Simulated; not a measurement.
Sr3Al: from a trial structure to a relaxed crystal

Method: DFT PBE, scalar-relativistic, plane waves, PAW. Cutoff 420 eV, Γ-centred k mesh, Gaussian smearing, no spin polarisation in the final step.

The start puts Sr3Al on the TiAl3 (D0_22) structure type (I4/mmm, No. 139), with Al in place of Ti, Sr in place of Al, at a guessed volume.

```
CELL_PARAMETERS angstrom
-2.33171 2.33171 5.20849
2.33171 -2.33171 5.20849
2.33171 2.33171 -5.20849
ATOMIC_POSITIONS crystal
Sr 0.50000 0.50000 0.00000
Sr 0.25000 0.75000 0.50000
Sr 0.75000 0.25000 0.50000
Al 0.00000 0.00000 0.00000
```

Cell and atoms relax at zero pressure; the relaxation can't lower the symmetry of the start. After a coarse first stage the cell is made exact in the group found at 0.06 Å.

Formation energies are uncorrected and refer to the elements' standard structures at the same level.

Question: What does it relax into?

Answer: It ends in Fm-3m (No. 225). The result has the BiF3 (D0_3) structure. Conventional cell: a = 8.522 Å. Sr on Wyckoff site b (1 atom of the primitive cell) is coordinated by 8 Sr at 3.69 Å and 6 Al at 4.26 Å; Sr on Wyckoff site c (2 atoms of the primitive cell) is coordinated by 4 Al at 3.69 Å, 4 Sr at 3.69 Å and 6 Sr at 4.26 Å; Al has 8 Sr at 3.69 Å and 6 Sr at 4.26 Å.

```cif
data_structure
_symmetry_space_group_name_H-M 'Fm-3m'
_symmetry_Int_Tables_number 225
_cell_length_a 8.5224
_cell_length_b 8.5224
_cell_length_c 8.5224
_cell_angle_alpha 90.000
_cell_angle_beta 90.000
_cell_angle_gamma 90.000
_cell_volume 618.99
loop_
_atom_site_label
_atom_site_type_symbol
_atom_site_symmetry_multiplicity
_atom_site_Wyckoff_symbol
_atom_site_fract_x
_atom_site_fract_y
_atom_site_fract_z
_atom_site_occupancy
Sr1 Sr 4 b 0.50000 0.00000 0.00000 1
Sr2 Sr 8 c 0.25000 0.75000 0.75000 1
Al1 Al 4 a 0.00000 0.00000 0.00000 1
```

Question: What are its volume, energy, density and gap?

Answer: The volume per atom is 38.69 Å³, the density is 3.11 g/cm³ and the energy over the elements is 0.07 eV/atom. The gap on the 12×12×12 mesh is 0 eV (a metal).

The final run used a 12×12×12 mesh on its 4-atom cell and 0.10 eV smearing. The k mesh leaves about 4 meV/atom of noise in metals. Symmetry constrained the relaxation, so the result can be a saddle point.

Timing: 5 timed runs behind this took 1.9 s to 3.4 min of wall time each (median 3.7 s), on one thread of Arm Neoverse V1 (where recorded). Of these: PBE single point, 3.7 s; PBE cell relaxation (2 runs), 43 s to 3.4 min each. Launch command of the longest: `dft run input.yaml --threads 1 --pin off --max-ram 2560MiB --backend cpu --events-out ev --progress --plain --runs-dir out`. Each time covers all that its run computed. Some hosts were shared, and the program was a development build.
